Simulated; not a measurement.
# What a trial cell of ZnSn2 relaxes into

Method: DFT PBE, scalar-relativistic, plane waves, PAW. Cutoff 420 eV, Γ-centred k mesh, Gaussian smearing, no spin polarisation in the final step.

ZnSn2 was placed on the sites of a reported TbCd2 cell (P6/mmm, No. 191), with Zn in place of Tb, Sn in place of Cd, at a guessed volume.

```
CELL_PARAMETERS angstrom
4.63475 0.00000 0.00000
-2.31737 4.01381 0.00000
0.00000 0.00000 3.25991
ATOMIC_POSITIONS crystal
Zn 0.00000 0.00000 0.00000
Sn 0.33333 0.66667 0.50000
Sn 0.66667 0.33333 0.50000
```

Cell and atoms relax at zero pressure; the relaxation can't lower the symmetry of the start. After a coarse first stage the cell is made exact in the group found at 0.06 Å.

Formation energies are uncorrected and refer to the elements' standard structures at the same level.

**Question.** Which crystal results?

**Answer.** It keeps P6/mmm (No. 191). Conventional cell: a = 5.278 Å, c = 3.107 Å. Around Zn lie 2 Zn at 3.11 Å and 12 Sn at 3.42 Å; around Sn lie 5 Sn at 3.05–3.11 Å and 6 Zn at 3.42 Å.

```
Zn Sn
1.0
     5.27822    0.00000    0.00000
    -2.63911    4.57107    0.00000
     0.00000    0.00000    3.10683
Zn Sn
1 2
Cartesian
  0.0000 0.0000 0.0000
  0.0000 3.0474 1.5534
  2.6391 1.5237 1.5534
```

**Question.** What are its volume, energy, density and gap?

**Answer.** The volume per atom is 24.99 Å³ and the density is 6.71 g/cm³. The energy over the elements is 0.18 eV/atom and the gap on the 12×12×14 mesh is 0 eV (a metal).

The final run used a 12×12×14 mesh on its 3-atom cell and 0.10 eV smearing. The k mesh leaves about 4 meV/atom of noise in metals. A structure relaxed within its symmetry needn't be a true minimum.

Cost: 3 runs of about 1.5 core-minutes in all, on Arm Neoverse V2 (shared hosts).